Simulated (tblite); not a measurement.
Compound: vinyl formate, C3H4O2.
Numbering: `[CH2:1]=[CH:2][O:3][CH:4]=[O:5]` (hydrogens: H6, H7 on C1; H8 on C2; H9 on C4)

Computed with GFN2-xTB (tblite), gas phase: Langevin dynamics at 400 K from the optimised GFN2-xTB geometry, time step 0.5 fs, friction 0.01 fs⁻¹, 2000 steps. The instantaneous temperature is 2·E(kin)/(3Nk) with all 3N coordinates.

```csv
t (fs),T (K),E(pot) above start (eV),C1=C2 (Å),C2–O3 (Å),O3–C4 (Å),C4=O5 (Å),C1–H6 (Å),C1–C2–O3–C4 (°)
0,372,0.000,1.319,1.381,1.328,1.194,1.075,180
25,264,0.253,1.328,1.354,1.337,1.195,1.068,-175
50,322,0.246,1.313,1.367,1.332,1.200,1.119,168
75,337,0.191,1.305,1.396,1.345,1.205,1.032,156
100,345,0.295,1.350,1.398,1.361,1.186,1.095,162
125,269,0.476,1.358,1.338,1.335,1.184,1.093,155
150,456,0.291,1.320,1.384,1.326,1.202,1.045,162
175,529,0.228,1.295,1.360,1.338,1.202,1.099,171
200,284,0.345,1.335,1.364,1.328,1.181,1.079,178
225,349,0.296,1.317,1.407,1.307,1.209,1.072,-171
250,234,0.466,1.332,1.465,1.291,1.226,1.074,-169
275,271,0.216,1.324,1.402,1.294,1.192,1.080,179
300,302,0.313,1.315,1.370,1.343,1.192,1.066,168
325,199,0.342,1.313,1.342,1.364,1.213,1.080,166
350,220,0.437,1.312,1.327,1.360,1.192,1.100,173
375,279,0.373,1.316,1.403,1.362,1.198,1.086,173
400,332,0.175,1.319,1.410,1.309,1.198,1.049,177
425,316,0.268,1.297,1.396,1.303,1.171,1.128,165
450,381,0.249,1.323,1.436,1.315,1.205,1.075,-178
475,345,0.180,1.338,1.395,1.334,1.211,1.048,-164
500,253,0.281,1.316,1.367,1.361,1.172,1.142,-156
525,344,0.155,1.296,1.387,1.323,1.209,1.060,-175
550,207,0.294,1.358,1.377,1.364,1.186,1.085,166
575,271,0.305,1.315,1.368,1.343,1.178,1.071,154
600,288,0.420,1.299,1.400,1.286,1.216,1.076,154
625,426,0.277,1.336,1.389,1.336,1.190,1.090,149
650,379,0.308,1.323,1.341,1.385,1.170,1.058,164
675,394,0.201,1.296,1.375,1.339,1.233,1.086,-173
700,244,0.471,1.334,1.466,1.354,1.177,1.099,-161
725,411,0.208,1.324,1.402,1.316,1.192,1.070,-178
750,218,0.248,1.326,1.370,1.297,1.197,1.085,177
775,282,0.372,1.353,1.388,1.291,1.188,1.055,176
800,286,0.404,1.368,1.373,1.316,1.201,1.110,-176
825,293,0.342,1.336,1.334,1.368,1.178,1.050,-174
850,267,0.423,1.322,1.359,1.379,1.208,1.090,180
875,322,0.351,1.322,1.342,1.374,1.215,1.069,175
900,330,0.352,1.335,1.357,1.390,1.187,1.086,-175
925,299,0.413,1.329,1.374,1.330,1.202,1.075,-173
950,300,0.375,1.346,1.358,1.325,1.199,1.056,-176
975,244,0.544,1.322,1.433,1.327,1.157,1.066,177
1000,322,0.463,1.305,1.400,1.303,1.222,1.106,-178
```

**Question.** From 500 fs on, how do temperature and potential energy compare with equipartition?

**Answer.** The mean temperature of these 21 frames is 304 K against the target 400 K, and the mean potential energy 0.34 eV against 21 × kT/2 = 0.36 eV for 21 classical harmonic modes. For 9 atoms in a canonical ensemble the temperature itself scatters by T·√(2/(3N)) = 109 K; here its standard deviation is 59 K. These frames run colder than the target by 24 %; at their own mean temperature equipartition would give 0.27 eV. The whole run lasts only 10 friction times of 100 fs, so these averages carry a wide statistical error.

**Question.** What are the kinetic and total energies of the listed frame with the highest potential energy?

**Answer.** The one at 975 fs, 0.544 eV above the start. Its kinetic energy is 3NkT/2 = 0.284 eV at 244 K, so the sum is 0.83 eV; over the listed frames the sum runs from 0.43 to 0.84 eV, since the thermostat adds and removes energy.

**Question.** How much do the listed bonds fluctuate from 500 fs on?

**Answer.** 
```tsv
bond	at the start (Å)	mean (Å)	standard deviation (Å)
C1=C2	1.319	1.327	0.019
C2–O3	1.381	1.379	0.030
O3–C4	1.328	1.338	0.031
C4=O5	1.194	1.194	0.019
C1–H6	1.075	1.080	0.021
```

The motion is classical and holds no zero-point motion.

What follows is the cost of the whole dynamics run. The run took 8.9 s on an Arm Neoverse N1 with one thread, shared host with 64 logical CPUs at a one-minute load of 47, and the process peaked at 0.18 GiB of memory.
